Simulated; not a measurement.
Input (PBE/def2-TZVP):

Input:
```yaml
crystal:
  periodic: [false, false, false]
  atoms:
    - {symbol: C, position_ang: [-0.00000000, -0.00000000, -0.62581265]}
    - {symbol: N, position_ang: [0.00000000, 0.00000000, 0.53641084]}
basis:
  gaussian:
    orbitals: def2-TZVP
hamiltonian:
  xc: {name: PBE}
magnetization: {spin_polarized: true, initial_magnetization: 1}
relax: {f_tol: 0.003, max_steps: 100}
```

End of the output:

```
mean field -2520.93122100 eV, -92.6425136232 hartree, gradient 6.3e-5 eV, S^2 0.755763; 0 other end points of the search recorded, 0 dependent functions left out
the calculation of the forces begins
reference -2520.93124452 eV, -92.6425144875 hartree; 7, 6 occupied and 55, 56 virtual orbitals, 335 factors
relax step   3: F+E_penalty+E_count = -2520.93122100 eV  Δ(F+E_penalty+E_count) = -1.656e-5 eV  max|allowed force component| = 1.572e-3 eV/Å  Δτ_max = 0.0003 Å  (23 SCF iters, accepted)
integrals: 0.01 GiB planned
335 factors; their error is unknown
mean field: 0.11 GiB planned
mean field evaluation 64: about -2520.9312 eV, gradient 5.2e-5 eV
mean field -2520.93122100 eV, -92.6425136232 hartree, gradient 6.3e-5 eV, S^2 0.755763; 4 other end points of the search recorded, 0 dependent functions left out
the calculation of the forces begins
reference -2520.93124452 eV, -92.6425144875 hartree; 7, 6 occupied and 55, 56 virtual orbitals, 335 factors
Total energy: -2520.93124452 eV, -92.6425144875 hartree
Atom 0 at     0.000000     0.000000    -0.631928 Å, force     0.000000     0.000000    -0.001572 eV/Å
Atom 1 at    -0.000000    -0.000000     0.542526 Å, force    -0.000000    -0.000000     0.001572 eV/Å
Dipole moment:     0.000000    -0.000000    -0.235151 e Å
```
